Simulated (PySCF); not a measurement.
Parents of the type formyl-X, proton added and the species left after one step. Gas-phase values, no solvent. One relaxed conformer stands for each flexible species; it need not be the lowest. The site is fixed along the series; a substituent can offer a better one. Strings in code marks are SMILES. All members: charge +1, multiplicity 1. Level: PBE-D3(BJ)/def2-TZVP // TPSSh-D3(BJ)/def2-TZVP (PySCF). Delta-SCF ions had no search for a lower state.  The removal energy is E(N − 1 electrons) − E(N electrons) at the parent's geometry; ε(HOMO) is measured against the vacuum level.

```csv
species,−ε(HOMO) (eV),vertical ionisation energy (Delta-SCF) (eV)
`[H]/[O+]=C/[S@@](C)=O` (O–S–C–O torsion 165°),11.78,15.14
`[H]/[O+]=C\C#CC`,12.71,16.06
`[H]/[O+]=C\C(C)C` (C–C–C–O torsion 119°),13.65,16.84
`[H]/[O+]=C\C#C`,13.87,17.73
`[H]/[O+]=C\CC` (C–C–C–O torsion 110°),14.20,17.72
`[H]/[O+]=C\O` (H–O–C–O torsion 0°),16.41,20.84
`C=[OH+]`,16.86,withheld
```

Q: Fit vertical ionisation energy (Delta-SCF) = a + b·x to the 6 complete rows by least squares, with x = −ε(HOMO) in eV. Give a, b and the rms residual, and predict the withheld value.

A: Means of the 6 rows: x̄ = 13.77, ȳ = 17.388 eV. Σ(x − x̄)² = 12.263 and Σ(x − x̄)(y − ȳ) = 15.237, so b = 1.243 and a = ȳ − b·x̄ = 0.272 eV. The rms residual is 0.234 eV. At x = 16.86 the line gives 21.23 eV, outside the range of the fitted rows. The run for `C=[OH+]` gave 21.59 eV, so the line is off by 0.36 eV, within twice the rms residual.

Codes: PySCF.
